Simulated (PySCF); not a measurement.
**Vertical ionisation energy: calculation against experiment**

Energies: ωB97X-D3(BJ)/ma-def2-TZVP (PySCF, density fitting, integration grid level 2) on PBE0-D3(BJ)/def2-SVP structures. The prefix ma- adds one diffuse s and one diffuse p function on all atoms but H.

```tsv
molecule	computed / eV	measured / eV	difference
2-butyne, CC#CC (C4H6)	9.53	9.79	-0.26
allyl fluoride, C=CCF (C3H5F)	10.13	10.47	-0.34
cyclobutane, C1CCC1 (C4H8)	10.98	10.70	0.28
methylenimine, C=N (CH3N)	10.75	10.70	0.05
methane, C (CH4)	14.32	13.60	0.72
```

Measured values: NIST Chemistry WebBook, evaluated or the median of agreeing entries (photoelectron band maxima). Mean signed difference 0.09 eV, mean absolute 0.33 eV, over these rows.

methane: the gap is larger than usual, and may come from another state, site, conformer or species, from an onset or band maximum that doesn't mark the energy named, from the functional or basis, or from an outlying measurement.

Q: What do calculation and experiment give for isobutyraldehyde, `CC(C)C=O` (C4H8O)?

A: Computed 9.84 eV, measured 9.82 eV.

Run times: 6 timed runs behind this (inputs of 5 to 13 atoms) took 31 s to 18 min of wall time each (median 8.1 min), on one thread of various Arm Neoverse and Intel Xeon processors. The hosts were shared, so the times are rough.
